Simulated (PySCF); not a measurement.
These 4 structures share the formula C3H6N2. Computed with PySCF 2.14.0, PBE0-D3(BJ)/def2-SVP geometry optimisation, gas phase. Energies are electronic, without zero-point or thermal terms, for one conformer each. No frequencies were run at this level. Point groups hold within 0.08 Å.

Problem. Order them by energy at this level, lowest first, and give relative energies in kJ/mol.
A. `CN(C)C#N`
B. `[CH2:1]=[N:2]/[CH:3]=[N:4]/[CH3:5]` with C1–N2–C3–N4 43°
C. `[H]/[N:1]=[CH:2]\[C@@H:3]1[CH2:4][NH:5]1` with N1–C2–C3–C4 67°
D. `[CH2:1]=[CH:2]/[CH:3]=[N:4]/[NH2:5]` with C1–C2–C3–N4 180°, C3–N4–N5–H 21° and 160°

Solution. A (0.0), B (44.3), C (65.3), D (71.9).

As drawn, the lowest has a C≡N group, which the highest lacks; the highest has a C=N bond, an N–N linkage and an N–H bond, which the lowest lacks. Neighbours about 10 kJ/mol apart or less ([H]/N=C\[C@@H]1CN1 and C=C/C=N/N) can change places with a better method, another conformer or zero-point energy.

| SMILES | E (Eh) | E rel (kJ/mol) | dipole (D) | point group | A, B, C (MHz) |
| --- | --- | --- | --- | --- | --- |
| CN(C)C#N | -226.96733 | 0.0 | 4.77 | Cs | 8978, 4217, 2997 |
| C=N/C=N/C | -226.95044 | 44.3 | 1.28 | C1 | 21581, 2868, 2618 |
| [H]/N=C\[C@@H]1CN1 | -226.94247 | 65.3 | 3.89 | C1 | 12302, 4020, 3708 |
| C=C/C=N/N | -226.93993 | 71.9 | 2.18 | – | 35486, 2347, 2204 |

Timing: 4 timed runs behind this (PBE0-D3(BJ)/def2-SVP geometry optimisation; inputs of 11 atoms) needed 13 to 31 s of wall time each, on one thread of Arm Neoverse V1 or Arm Neoverse V2 (where recorded). Some hosts were shared, so the times are rough.
